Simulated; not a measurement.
## Correcting a cheap level on carbon molecules

The atomisation enthalpy at 298 K in kJ/mol of 7 carbon molecules: x at BLYP/6-31G* (spherical functions), y from tabulated heats of molecules and atoms (Active Thermochemical Tables, CRC Handbook of Chemistry and Physics). Shapes, held fixed at every level: PBE0-D4/def2-TZVP. Flexible molecules stand in one conformer, not always the lowest. Computed values hold a harmonic thermal term (B3LYP/6-31G*, PBE/def2-SVP, PBE0-D4/def2-TZVP) and the atoms' spin-orbit lowering. Programs: an electronic-structure code.

```
                molecule  x (kJ/mol)  y (kJ/mol)
C3H7Cl (1-chloropropane)        3875        3930
    C4H6 (1,3-butadiene)        4046        4065
      C4H8 (cyclobutane)        4534        4584
         C4H8 (1-butene)        4567        4612
 C4H9Cl (1-chlorobutane)        5032           ?
   C5H8 (2,3-pentadiene)        5167        5195
C6H10 (SMILES CC1CC=CC1)        6394        6467
```

Q: Fit y = c + s·x to the known rows and predict y for C4H9Cl.

A: 
1. Means of the 6 rows: x = 4763.83, y = 4808.8.
2. Σ(Δx)² = 4216863, Σ(Δx·Δy) = 4264280, so the slope is 4264280/4216863 = 1.0112.
3. Intercept: 4808.8 − (1.0112) × 4763.83 = -8.4. The largest residual of the fit is 22.
4. C4H9Cl: -8.4 + 1.0112 × 5032 = 5080 kJ/mol.

The tabulated heats give 5105 kJ/mol, so the prediction is off by -25 kJ/mol, about the largest residual. Uncorrected, BLYP/6-31G* (spherical functions) misses C4H9Cl by -73 kJ/mol, and the other rows by 45 on average. With references in doubt, neither the misses nor the line can be laid on the level alone. Left out in turn, the other rows are missed by 24 kJ/mol on average. The heats of C3H7Cl (1-chloropropane), C4H9Cl (1-chlorobutane) come from older tables and can be uncertain by 10 kJ/mol or more. The tabulated value of C6H10 is in doubt (older tables, estimates, or at odds with other calculations) and kept here.

Time and hardware: 40 timed runs behind this took 0.06 s to 3.3 min of wall time each (median 6.6 s), on 1 to 4 threads of various AMD EPYC, Arm Neoverse and Intel Xeon processors (where recorded), plus one NVIDIA H100 GPU for one of the runs. Launch command of the longest: `dft run in.yaml --threads 2 --pin off --events-out ev --progress --plain --max-ram 4352MiB`. Some hosts and some GPUs were shared, so the times are rough. The program was a development build.
